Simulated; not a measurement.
C4H7N can be A, `CC1=NC1C`, or B, `C=NC(=C)C`.

Program: an electronic-structure code. Geometries: PBE0-D4/def2-TZVP. ΔE: electronic, gas phase. CBS: MP2 limit from def2 TZ/QZ plus the TZ coupled-cluster correction, frozen cores. DFT in def2-TZVPP. B3LYP here is the variant with VWN-RPA as its local correlation; programs differ in this. One conformer a species, not always the lowest.

A:

```xyz
12

C     1.7418    0.2867    0.9189
C     0.6433   -0.4231    0.2532
N     0.0114   -1.5005    0.3101
C    -0.4030   -0.4772   -0.7416
C    -1.7223    0.2197   -0.5845
H     2.5306    0.5143    0.1973
H     1.3843    1.2406    1.3152
H     2.1535   -0.3135    1.7317
H    -0.1383   -0.7473   -1.7640
H    -1.7417    1.1572   -1.1481
H    -2.5402   -0.4060   -0.9530
H    -1.9195    0.4492    0.4648
```

B:

```xyz
12

C     0.413    0.406    1.933
N    -0.310    0.705    0.944
C    -0.048    0.121   -0.302
C     1.140    0.229   -0.898
C    -1.241   -0.531   -0.920
H     0.235    0.896    2.889
H     1.220   -0.334    1.875
H     1.298   -0.165   -1.894
H     1.957    0.762   -0.427
H    -2.063    0.185   -0.992
H    -1.592   -1.359   -0.296
H    -1.009   -0.914   -1.913
```

**Question.** Which is lower in electronic energy at CCSD(T)/CBS, and by how much? (An estimate is asked.)

**Answer.** Computed: B, by 48.6 kJ/mol.

**Question.** Give E(B) − E(A) in kJ/mol with CCSD/def2-TZVPP, B3LYP-D4, ωB97M-V, PBE0-D4, B3LYP, MP2/def2-TZVPP, r2SCAN-D4. (An estimate is asked.)

**Answer.** Computed: CCSD/def2-TZVPP -47.3, B3LYP-D4 -58.0, ωB97M-V -43.5, PBE0-D4 -36.9, B3LYP -54.9, MP2/def2-TZVPP -36.2, r2SCAN-D4 -43.7. None reverses the order clearly.

Largest T1 diagnostic: 0.012.

The D4 term adds −3.1 kJ/mol with B3LYP and −1.6 kJ/mol with PBE0; it sums over pairs of atoms, weighted by their polarisabilities, and B3LYP, whose exchange is more repulsive, gets the larger term. From PBE to PBE0 (25 % exact exchange), in def2-TZVPP and without D4, E(B) − E(A) moves by +3.6 kJ/mol.

Wall times of runs on species here (12 atoms): PBE0-D4/def2-TZVPP single point (2 runs), 1.9 to 2 s each; B3LYP-D4/def2-TZVPP single point (2 runs), 2.9 to 3.3 s each; r2SCAN-D4/def2-TZVPP single point (2 runs), 3 to 3.6 s each; wB97M-V/def2-TZVPP single point (2 runs), 7.5 to 8 s each; PBE0-D4/def2-TZVP relaxation (2 runs), 16 to 20 s each; CCSD(T)/def2-TZVPP single point (2 runs), 1.7 to 2 min each. They ran on 4 threads of Arm Neoverse V2. The hosts were shared, and the program was a development build.
